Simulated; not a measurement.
Born–Oppenheimer molecular dynamics of BFH4 (6 atoms, charge 0, multiplicity 1). It starts at the highest image of a converged band, a first-order saddle point between two minima.

The calculation used RKS PBE0-D4/def2-SVP.

```yaml
ensemble: NVE (velocity Verlet)
time_step: 0.5 fs
steps_asked: 200
starting_velocities_drawn_for: 300 K
seed: 4959
```

Frames 1 fs apart, positions in Å, forces in eV/Å.

Velocities at 25 fs (Å/ps):

```
B 2.31 -3.46 -14.01
F -0.92 -1.34 5.96
H 2.73 7.50 2.35
H -7.39 5.30 7.63
H -11.14 10.17 -13.91
H 8.40 39.31 41.83
```

```xyz
6
Properties=species:S:1:pos:R:3:forces:R:3 time_fs=25 energy_less_start_eV=-0.211 T=708
B 0.017 -0.290 -0.142 0.30 0.23 -0.29
F 0.007 0.061 1.687 -0.05 -1.39 1.01
H 1.014 0.264 -0.525 0.23 0.26 0.19
H -1.010 0.272 -0.431 -0.23 -0.28 0.09
H 0.173 -1.478 -0.045 -0.40 -0.33 0.08
H -0.069 -0.770 2.172 0.15 1.52 -1.07
6
Properties=species:S:1:pos:R:3:forces:R:3 time_fs=26 energy_less_start_eV=-0.240 T=763
B 0.019 -0.293 -0.156 0.09 0.62 -0.29
F 0.006 0.059 1.693 0.06 -0.35 0.50
H 1.017 0.272 -0.521 0.19 0.21 0.18
H -1.018 0.276 -0.423 -0.06 -0.34 0.08
H 0.160 -1.470 -0.059 -0.32 -0.63 0.08
H -0.060 -0.725 2.209 0.05 0.49 -0.55
6
Properties=species:S:1:pos:R:3:forces:R:3 time_fs=27 energy_less_start_eV=-0.235 T=753
B 0.022 -0.296 -0.171 -0.07 0.87 -0.27
F 0.005 0.057 1.699 0.17 1.01 -0.40
H 1.023 0.283 -0.516 0.11 0.14 0.17
H -1.027 0.276 -0.414 0.10 -0.38 0.06
H 0.144 -1.468 -0.072 -0.25 -0.77 0.07
H -0.051 -0.675 2.241 -0.06 -0.87 0.37
6
Properties=species:S:1:pos:R:3:forces:R:3 time_fs=28 energy_less_start_eV=-0.210 T=707
B 0.024 -0.298 -0.185 -0.14 0.91 -0.20
F 0.005 0.056 1.706 0.21 1.87 -1.12
H 1.029 0.295 -0.510 0.01 0.04 0.15
H -1.035 0.273 -0.405 0.21 -0.38 0.02
H 0.125 -1.473 -0.084 -0.18 -0.72 0.03
H -0.042 -0.633 2.277 -0.10 -1.72 1.11
6
Properties=species:S:1:pos:R:3:forces:R:3 time_fs=29 energy_less_start_eV=-0.220 T=726
B 0.027 -0.299 -0.200 -0.16 0.71 -0.08
F 0.004 0.056 1.711 0.17 1.50 -0.88
H 1.036 0.307 -0.502 -0.09 -0.07 0.13
H -1.041 0.267 -0.396 0.25 -0.33 -0.03
H 0.105 -1.484 -0.096 -0.11 -0.47 -0.02
H -0.034 -0.606 2.323 -0.06 -1.35 0.89
6
Properties=species:S:1:pos:R:3:forces:R:3 time_fs=30 energy_less_start_eV=-0.234 T=751
B 0.029 -0.299 -0.215 -0.13 0.36 0.08
F 0.003 0.056 1.716 0.09 0.38 0.16
H 1.042 0.319 -0.493 -0.17 -0.16 0.09
H -1.045 0.257 -0.386 0.23 -0.24 -0.10
H 0.084 -1.501 -0.108 -0.03 -0.10 -0.09
H -0.026 -0.592 2.376 0.01 -0.23 -0.15
6
Properties=species:S:1:pos:R:3:forces:R:3 time_fs=31 energy_less_start_eV=-0.201 T=688
B 0.031 -0.300 -0.230 -0.10 -0.05 0.26
F 0.003 0.057 1.722 0.05 -0.57 1.22
H 1.046 0.329 -0.483 -0.21 -0.23 0.05
H -1.046 0.245 -0.378 0.16 -0.13 -0.17
H 0.063 -1.518 -0.120 0.06 0.26 -0.15
H -0.019 -0.581 2.428 0.04 0.72 -1.21
6
Properties=species:S:1:pos:R:3:forces:R:3 time_fs=32 energy_less_start_eV=-0.152 T=596
B 0.033 -0.300 -0.244 -0.08 -0.43 0.41
F 0.002 0.057 1.728 0.04 -0.98 1.78
H 1.048 0.337 -0.472 -0.21 -0.27 -0.01
H -1.046 0.232 -0.371 0.05 0.00 -0.23
H 0.042 -1.532 -0.135 0.15 0.56 -0.20
H -0.011 -0.563 2.469 0.04 1.12 -1.76
6
Properties=species:S:1:pos:R:3:forces:R:3 time_fs=33 energy_less_start_eV=-0.135 T=563
B 0.035 -0.301 -0.259 -0.11 -0.70 0.53
F 0.002 0.057 1.735 0.05 -0.82 1.69
H 1.048 0.343 -0.462 -0.17 -0.27 -0.06
H -1.046 0.218 -0.367 -0.05 0.13 -0.27
H 0.022 -1.542 -0.151 0.25 0.72 -0.22
H -0.003 -0.534 2.494 0.03 0.95 -1.66
6
Properties=species:S:1:pos:R:3:forces:R:3 time_fs=34 energy_less_start_eV=-0.143 T=577
B 0.036 -0.302 -0.272 -0.18 -0.84 0.60
F 0.001 0.056 1.742 0.05 -0.17 0.89
H 1.047 0.346 -0.452 -0.10 -0.25 -0.12
H -1.046 0.206 -0.365 -0.12 0.23 -0.30
H 0.005 -1.544 -0.169 0.34 0.74 -0.23
H 0.006 -0.497 2.503 0.01 0.28 -0.85
6
Properties=species:S:1:pos:R:3:forces:R:3 time_fs=35 energy_less_start_eV=-0.129 T=549
B 0.038 -0.304 -0.285 -0.30 -0.81 0.63
F 0.001 0.055 1.750 0.02 0.78 -0.47
H 1.045 0.346 -0.443 -0.01 -0.20 -0.16
H -1.047 0.197 -0.366 -0.15 0.31 -0.32
H -0.009 -1.540 -0.190 0.41 0.61 -0.21
H 0.015 -0.457 2.504 0.03 -0.68 0.54
6
Properties=species:S:1:pos:R:3:forces:R:3 time_fs=36 energy_less_start_eV=-0.090 T=476
B 0.040 -0.307 -0.298 -0.46 -0.61 0.62
F 0.000 0.055 1.758 -0.04 1.47 -1.64
H 1.042 0.345 -0.436 0.08 -0.15 -0.20
H -1.049 0.190 -0.370 -0.11 0.34 -0.32
H -0.018 -1.530 -0.212 0.45 0.34 -0.18
H 0.024 -0.424 2.510 0.08 -1.39 1.71
```

Of the whole run (100 fs, mean temperature of the second half 355 K): The conserved energy stayed within 0.19 meV per atom of its start (net change -0.04 meV per atom), so the integration is sound. A run of 0.1 ps of so small a system gives no equilibrium averages. The orbitals stay closed-shell, which can raise the energy where a bond breaks towards radicals; this wasn't checked here.

Run time: 2.2 min on 1 thread of AMD EPYC 7R43 64-Core Processor (Zen 3) (shared host), peak memory 0.1 GiB.
